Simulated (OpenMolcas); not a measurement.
# A workflow on [NO2]+ (SMILES O=[N+]=O)

Wanted: a single-point energy (HF/ANO-RCC-MB), then the vertical excitations (CASSCF(4,4)/ANO-RCC-VDZ), then the excited states (CASPT2(4,4)/ANO-RCC-VDZ) of [NO2]+. 

Program for the calculation: OpenMolcas 26.06.

**1. Starting point**

[NO2]+ has 3 atoms, charge +1, and is taken as a singlet. As SMILES, `O=[N+]=O`. Geometry: relaxed at GFN2-xTB.

Bond lengths: O1–N2 1.091 Å, N2–O3 1.091 Å. Angles: O1–N2–O3 180.0°.

**2. The energy at HF/ANO-RCC-MB (DKH2) (run 1)**

File step1.inp:

```
&GATEWAY
 Coord
 3
 bohr
 O     -1.06429375     1.72189955    -0.38928358
 N     -0.00001890    -0.00001890     0.00000000
 O      1.06431265    -1.72188065     0.38928358
 Basis
 ANO-RCC-MB
 Group
 NoSym

&SEWARD

&SCF
 Charge
 1
 PrOrbitals
 1 1
```

Command:

```console
$ export MOLCAS_MEM=1860
$ pymolcas step1.inp > step1.log
```

The log of the run:

```text
--- Start Module: gateway ---
[...]
--- Stop Module: gateway /rc=_RC_ALL_IS_WELL_ ---
--- Start Module: seward ---
[...]
      Basis functions           15
--- Stop Module: seward /rc=_RC_ALL_IS_WELL_ ---
[...]
--- Start Module: scf ---
[...]
       Convergence after  12 Iterations
[...]
::    Total SCF energy                               -203.2986014521
[...]
      Total spin, S                                     0.0000000000
[...]
      Total electronic charge=   22.000000
      Total            charge=    1.000000
[...]
      Dipole Moment (debye):
      Origin of the operator (angstrom)=    0.0000    0.0000    0.0000
                   X= -1.3555E-05               Y= -3.7375E-05               Z=  3.3281E-06           Total=  3.9896E-05
      Center of Charge (angstrom)
[...]
--- Stop Module: scf /rc=_RC_ALL_IS_WELL_ ---
[...]
```

Run time: 2.5 s. Hardware: 1 thread of Arm Neoverse V1, shared host; peak memory 0.37 GiB.

**3. The excited states at CASSCF(4,4)/ANO-RCC-VDZ (DKH2, RICD fitting, 3 states averaged) (run 2)**

File step2.inp:

```
&GATEWAY
Coord
3
bohr
O     -1.06429375     1.72189955    -0.38928358
N     -0.00001890    -0.00001890     0.00000000
O      1.06431265    -1.72188065     0.38928358
Basis=ANO-RCC-MB
Group=NoSym
&SEWARD
&RASSCF
FileOrb=$CurrDir/step1.ScfOrb
Alter=2
1 4 10
1 5 11
Spin=1
Nactel=4 0 0
Inactive=9
Ras2=4
CIRoot=3 3 1
OrbListing=Nothing
>>> COPY $Project.RunFile RUNFIL1
>>> COPY $Project.RasOrb INPORB
&GATEWAY
Coord
3
bohr
O     -1.06429375     1.72189955    -0.38928358
N     -0.00001890    -0.00001890     0.00000000
O      1.06431265    -1.72188065     0.38928358
Basis=ANO-RCC-VDZ
Group=NoSym
RICD
&SEWARD
>>> COPY $Project.RunFile RUNFIL2
&EXPBAS
&RASSCF
FileOrb=$Project.ExpOrb
Spin=1
Nactel=4 0 0
Inactive=9
Ras2=4
CIRoot=3 3 1
OrbListing=Nothing
OrbAppear=Compact
```

Command:

```console
$ export MOLCAS_MEM=1860
$ pymolcas step2.inp > step2.log
```

The log of the run:

```text
--- Start Module: gateway ---
[...]
--- Stop Module: gateway /rc=_RC_ALL_IS_WELL_ ---
[...]
      Basis functions           15
[...]
      Number of active orbitals                  4
[...]
      Spin quantum number                      0.0
[...]
      Active orbitals                            4
[...]
      Number of CSFs                            20
[...]
      Number of root(s) required                 3
[...]
 ###    WARNING: Large orbital rotation.                                     ###
 ###############################################################################
      Molecular orbital   9 of symmetry 1 MO space 1  weight is    0.410256
[...]
 ###    WARNING: Large orbital rotation.                                     ###
 ###############################################################################
      Molecular orbital  10 of symmetry 1 MO space 2  weight is    0.422515
[...]
      Convergence after 58 iterations
[...]
      printout of CI-coefficients larger than  0.05 for root  1
      energy=    -203.402170
      conf/sym  1111     Coeff  Weight
             1  2200   0.95669 0.91526
             8  2002  -0.15202 0.02311
            10  udud   0.13368 0.01787
            12  0220  -0.15202 0.02311
            15  uudd  -0.12821 0.01644
            20  0022   0.05709 0.00326
[...]
      Natural orbitals and occupation numbers for root  1
      sym 1:   1.912003   1.912000   0.087997   0.088000
      Natural orbitals and occupation numbers for root  2
      sym 1:   1.476886   1.476837   0.523163   0.523114
      Natural orbitals and occupation numbers for root  3
      sym 1:   1.484058   1.484087   0.515942   0.515913
      ************************************************************************************************************************
      *                                                    Final results                                                     *
[...]
::    RASSCF root number  1 Total energy:   -203.40217040
::    RASSCF root number  2 Total energy:   -203.13943085
::    RASSCF root number  3 Total energy:   -203.11205330
[...]
      Basis functions           27
[...]
--- Start Module: expbas ---
[...]
--- Stop Module: expbas /rc=_RC_ALL_IS_WELL_ ---
--- Start Module: rasscf ---
[...]
      Convergence after 10 iterations
[...]
      Natural orbitals and occupation numbers for root  1
      sym 1:   1.918036   1.918036   0.081964   0.081964
      Natural orbitals and occupation numbers for root  2
      sym 1:   1.477608   1.477608   0.522392   0.522392
      Natural orbitals and occupation numbers for root  3
      sym 1:   1.484312   1.484312   0.515688   0.515688
      ************************************************************************************************************************
      *                                                    Final results                                                     *
[...]
::    RASSCF root number  1 Total energy:   -203.79299214
::    RASSCF root number  2 Total energy:   -203.49918618
::    RASSCF root number  3 Total energy:   -203.47357715
[...]
      Total electronic charge=   22.000000
      Total            charge=    1.000000
[...]
      Dipole Moment (debye):
      Origin of the operator (angstrom)=    0.0000    0.0000    0.0000
                   X=  4.8716E-05               Y= -6.1265E-06               Z=  7.6822E-06           Total=  4.9697E-05
      Center of Charge (angstrom)
[...]
--- Stop Module: rasscf /rc=_RC_ALL_IS_WELL_ ---
[...]
```

Run time: 8.1 s. Hardware: 1 thread of Arm Neoverse V1, shared host; peak memory 0.37 GiB.

The roots found:

```tsv
excited state	energy (eV)
1	7.995
2	8.692
```

**4. The vertical excitations at CASPT2(4,4)/ANO-RCC-VDZ (DKH2, RICD fitting, ipea shift 0.25 Eh, pt2 variant MS, 3 states averaged) (run 3)**

File step3.inp:

```
* NO2 CASPT2

&GATEWAY
 Coord
 3
 bohr
 O     -1.06429375     1.72189955    -0.38928358
 N     -0.00001890    -0.00001890     0.00000000
 O      1.06431265    -1.72188065     0.38928358
 Basis = ANO-RCC-VDZ
 Group = NoSym
 RICD

&SEWARD

&RASSCF
 FileOrb = $CurrDir/step2.RasOrb
 Spin = 1
 Nactel = 4 0 0
 Inactive = 9
 Ras2 = 4
 CIRoot = 3 3 1
 OrbListing = Nothing
 OrbAppear = Compact

&CASPT2
 Multistate = all
 Imaginary = 0.2

&RASSI
 NrOfJobIphs = 1 all
 IphNames
 JOBMIX
 EJob
```

Command:

```console
$ export MOLCAS_MEM=1860
$ pymolcas step3.inp > step3.log
```

The log of the run:

```text
--- Start Module: gateway ---
[...]
--- Stop Module: gateway /rc=_RC_ALL_IS_WELL_ ---
[...]
      Basis functions           27
[...]
      Number of active orbitals                  4
[...]
      Spin quantum number                      0.0
[...]
      Active orbitals                            4
[...]
      Number of CSFs                            20
[...]
      Number of root(s) required                 3
[...]
      Convergence after  4 iterations
[...]
      printout of CI-coefficients larger than  0.05 for root  1
      energy=    -203.792992
      conf/sym  1111     Coeff  Weight
             1  2200   0.95968 0.92098
             8  2002  -0.14409 0.02076
            10  udud   0.12598 0.01587
            12  0220  -0.14409 0.02076
            15  uudd  -0.12949 0.01677
            20  0022   0.05430 0.00295
[...]
      Natural orbitals and occupation numbers for root  1
      sym 1:   1.918036   1.918036   0.081964   0.081964
      Natural orbitals and occupation numbers for root  2
      sym 1:   1.477608   1.477608   0.522392   0.522392
      Natural orbitals and occupation numbers for root  3
      sym 1:   1.484312   1.484312   0.515688   0.515688
      ************************************************************************************************************************
      *                                                    Final results                                                     *
[...]
::    RASSCF root number  1 Total energy:   -203.79299204
::    RASSCF root number  2 Total energy:   -203.49918619
[...]
      Total electronic charge=   22.000000
      Total            charge=    1.000000
[...]
      Dipole Moment (debye):
      Origin of the operator (angstrom)=    0.0000    0.0000    0.0000
                   X=  4.8529E-05               Y= -5.7394E-06               Z=  7.5844E-06           Total=  4.9453E-05
      Center of Charge (angstrom)
[...]
--- Start Module: caspt2 ---
[...]
::    MS-CASPT2 Root  3     Total energy:   -203.81580938
[...]
--- Stop Module: caspt2 /rc=_RC_ALL_IS_WELL_ ---
--- Start Module: rassi ---
[...]
 ###    WARNING: EJOB used when HEFF is available, possible                  ###
 ###    extra interaction between states is ignored!                         ###
 ###############################################################################
[...]
::    RASSI State    1     Total energy:    -204.09079640991075
::    RASSI State    2     Total energy:    -203.81869557746882
::    RASSI State    3     Total energy:    -203.81580938466794
[...]
  SPIN-FREE ENERGIES:
  (Shifted by EMIN (a.u.) =       -204.0907964099)
 SF State       Relative EMIN(au)   Rel lowest level(eV)    D:o, cm**(-1)
     1             0.0000000000        0.0000000000              0.0000
     2             0.2721008324        7.4042408494          59719.2299
     3             0.2749870252        7.4827781565          60352.6760
[...]
--- Stop Module: rassi /rc=_RC_ALL_IS_WELL_ ---
[...]
```

Run time: 3.3 s. Hardware: 1 thread of Arm Neoverse V1, shared host; peak memory 0.082 GiB.

The roots found:

```tsv
excited state	energy (eV)	strength
1	7.404	0.0000
2	7.483	0.0000
```

**5. What came out**

| quantity | value |
| --- | --- |
| run 1, HF/ANO-RCC-MB: total energy | -203.29860 Eh |
| run 1, HF/ANO-RCC-MB: HOMO energy | -28.82 eV |
| run 1, HF/ANO-RCC-MB: LUMO energy | -11.39 eV |
| run 1, HF/ANO-RCC-MB: HOMO–LUMO gap | 17.43 eV |
| run 2, CASSCF(4,4)/ANO-RCC-VDZ: energy of the lowest of 3 roots | -203.79299 Eh |
| run 2, CASSCF(4,4)/ANO-RCC-VDZ: lowest excitation energy within this active space | 7.99 eV |
| run 3, CASPT2(4,4)/ANO-RCC-VDZ: energy of the lowest of 3 roots | -204.09080 Eh |
| run 3, CASPT2(4,4)/ANO-RCC-VDZ: lowest excitation energy within this active space | 7.40 eV |

In words: The orbitals (run 2, CASSCF(4,4)/ANO-RCC-VDZ) are averaged over several states, so each root lies above its own optimum (it can stand above Hartree-Fock), and forces and dipoles share that bias. The basis has no diffuse functions, so Rydberg states are missing or pushed up, and the true lowest state may lie lower. 
